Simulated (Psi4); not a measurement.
# SiH2SO (SMILES O[Si]S): MP2/pcseg-4 (density fitting, density fitting for correlation, sweep point 5)

Aim: the vertical singlet–triplet gap of SiH2SO at MP2/pcseg-4 (density fitting, density fitting for correlation, sweep point 5), from 2 runs. The job is set up through a Python script.

Program for the calculation: Psi4 1.11.

**1. The system as given**

SiH2SO: 5 atoms, total charge 0, spin state singlet. As SMILES, `O[Si]S`. The shape is that of a PBE0-D4/def2-TZVP optimisation. This is one conformer, not always the lowest.

Bond lengths: O1–Si2 1.646 Å, Si2–S3 2.176 Å, O1–H4 0.960 Å, S3–H5 1.346 Å. Angles: O1–Si2–S3 104.3°, Si2–O1–H4 123.1°, Si2–S3–H5 99.8°.

**2. The energy at MP2/pcseg-4 (density fitting, density fitting for correlation, sweep point 5)**

File calc.py:

```python
import psi4

psi4.set_memory('1600 MB')
psi4.set_num_threads(1)
psi4.set_output_file('h2ossi.out', False)

molecule = psi4.geometry("""
0 1
O     -2.25765580    -1.24514054    -0.61567277
Si    -1.80808996     1.79769646    -0.15023323
S      2.20663320     2.11384764     0.68086832
H     -0.92483197    -2.47195074    -0.50493482
H      2.87805289    -0.33353666     0.51154886
units bohr
symmetry c1
""")

options = {'basis': 'pcseg-4', 'reference': 'rhf', 'puream': True, 'scf_type': 'df', 'num_frozen_docc': 11}
psi4.set_options(options)

e = psi4.energy("mp2")
print(f'total energy {e:.8f} hartree = {e * 27.211386:.5f} eV')
```

Run with:

```
$ python calc.py
```

h2ossi.out:

```text
[...]
  Running in c1 symmetry.
[...]
  Nuclear repulsion =  133.931581840666354
[...]
  Multiplicity = 1
[...]
  Nalpha       = 20
  Nbeta        = 20
[...]
    Number of basis functions: 433
[...]
   @DF-RHF iter   1:  -762.49665524342322   -7.32652e-01   1.18778e-03 DIIS/ADIIS
[...]
   @DF-RHF iter  11:  -762.60753893212348   -3.20938e-10   7.00760e-09 DIIS
[...]
    Orbital Energies [Eh]
    ---------------------
    Doubly Occupied:
       1A    -91.909014     2A    -68.775068     3A    -20.584051
       4A     -8.951778     5A     -6.633035     6A     -6.632198
       7A     -6.631943     8A     -6.158884     9A     -4.261583
      10A     -4.261313    11A     -4.260528    12A     -1.365403
      13A     -0.970960    14A     -0.763365    15A     -0.616716
      16A     -0.576438    17A     -0.551595    18A     -0.469437
      19A     -0.395028    20A     -0.348524
[...]
  @DF-RHF Final Energy:  -762.60753893212348
   => Energetics <=
    Nuclear Repulsion Energy =            133.9315818406663539
    One-Electron Energy =               -1322.8445196165337165
    Two-Electron Energy =                 426.3053988437438306
    Total Energy =                       -762.6075389321233615
[...]
 Multipole Moments:
 ------------------------------------------------------------------------------------
     Multipole            Electronic (a.u.)      Nuclear  (a.u.)        Total (a.u.)
 ------------------------------------------------------------------------------------
 L = 1.  Multiply by 2.5417464519 to convert [e a0] to [Debye]
 Dipole X            :         -0.8314730            1.1587060            0.3272330
 Dipole Y            :          1.9106369           -2.5896571           -0.6790202
 Dipole Z            :          0.0721660           -0.0915995           -0.0194335
 Magnitude           :                                                    0.7540077
[...]
```

The script printed:

```text
total energy -763.18518100 hartree = -20767.32655 eV
```

Run time: 15 s. Hardware: 1 thread of AMD EPYC 9R45 (Zen 5), shared host; peak memory 1.5 GiB.

**3. The triplet at the same level**

File job.py:

```python
import psi4

psi4.set_memory(1600000000)
psi4.set_num_threads(1)
psi4.set_output_file('h2ossi.out', False)

mol = psi4.geometry("""
0 3
O     -2.25765580    -1.24514054    -0.61567277
Si    -1.80808996     1.79769646    -0.15023323
S      2.20663320     2.11384764     0.68086832
H     -0.92483197    -2.47195074    -0.50493482
H      2.87805289    -0.33353666     0.51154886
units bohr
symmetry c1
""")

psi4.set_options(dict(basis='pcseg-4', reference='uhf', puream=True, scf_type='df', num_frozen_docc=11, maxiter=150))

energy_value, wavefunction = psi4.energy('mp2', return_wfn=True)
print(f'total energy {energy_value:.8f} hartree = {energy_value * 27.211386:.5f} eV')
```

Run with:

```
$ python job.py
```

h2ossi.out:

```text
[...]
  Running in c1 symmetry.
[...]
  Nuclear repulsion =  133.931581840666354
[...]
  Multiplicity = 3
[...]
  Nalpha       = 21
  Nbeta        = 19
[...]
    Number of basis functions: 433
[...]
   @DF-UHF iter   1:  -762.40040387629733   -6.36400e-01   1.22205e-03 ADIIS/DIIS
[...]
   @DF-UHF iter  14:  -762.53373058945101   -6.09361e-11   4.84499e-09 DIIS
[...]
   @S^2 Observed:                2.006815240E+00
[...]
    Orbital Energies [Eh]
    ---------------------
    Alpha Occupied:
       1A    -91.916383     2A    -68.793784     3A    -20.572652
       4A     -8.958056     5A     -6.641115     6A     -6.638911
       7A     -6.638498     8A     -6.180099     9A     -4.292630
      10A     -4.286679    11A     -4.280907    12A     -1.361322
      13A     -0.981588    14A     -0.773238    15A     -0.632298
      16A     -0.577566    17A     -0.567904    18A     -0.499361
      19A     -0.423953    20A     -0.416924    21A     -0.267557
    Alpha Virtual:
      22A      0.047489    23A      0.059528    24A      0.068138
      25A      0.091729    26A      0.097994    27A      0.116793
[...]
  @DF-UHF Final Energy:  -762.53373058945101
   => Energetics <=
    Nuclear Repulsion Energy =            133.9315818406663539
    One-Electron Energy =               -1322.5723048851746171
    Two-Electron Energy =                 426.1069924550573660
    Total Energy =                       -762.5337305894510109
  UHF NO Occupations:
  HONO-2 :   19  A 1.9981881
  HONO-1 :   20  A 1.0000000
[...]
 Multipole Moments:
 ------------------------------------------------------------------------------------
     Multipole            Electronic (a.u.)      Nuclear  (a.u.)        Total (a.u.)
 ------------------------------------------------------------------------------------
 L = 1.  Multiply by 2.5417464519 to convert [e a0] to [Debye]
 Dipole X            :         -1.0552568            1.1587060            0.1034493
 Dipole Y            :          2.2091999           -2.5896571           -0.3804573
 Dipole Z            :          0.0649281           -0.0915995           -0.0266714
 Magnitude           :                                                    0.3951719
[...]
```

Standard output:

```text
total energy -763.08020429 hartree = -20764.46999 eV
```

Run time: 24 s. Hardware: 1 thread of AMD EPYC 9R45 (Zen 5), shared host; peak memory 1.6 GiB.

**4. What came out**

At MP2/pcseg-4 (density fitting, density fitting for correlation, sweep point 5), 11 core orbitals frozen:

| quantity | value |
| --- | --- |
| singlet: total energy | -763.18518 Eh |
| singlet: HOMO energy (Hartree–Fock orbitals) | -9.48 eV |
| singlet: LUMO energy (Hartree–Fock orbitals) | 1.06 eV |
| singlet: HOMO–LUMO gap (Hartree–Fock orbitals) | 10.55 eV |
| singlet: correlation energy (11 core orbitals frozen) | -577.6 mEh |
| triplet: total energy | -763.08020 Eh |
| triplet: HOMO energy (Hartree–Fock orbitals) (highest over α and β) | -7.28 eV |
| triplet: LUMO energy (Hartree–Fock orbitals) (lowest over α and β) | -0.44 eV |
| triplet: correlation energy (11 core orbitals frozen) | -546.5 mEh |
| triplet: ⟨S²⟩ of the reference determinant | 2.007 |
| vertical energy of the triplet above the singlet | 2.857 eV |

At this shape the triplet lies 2.86 eV (66 kcal/mol) above the singlet.
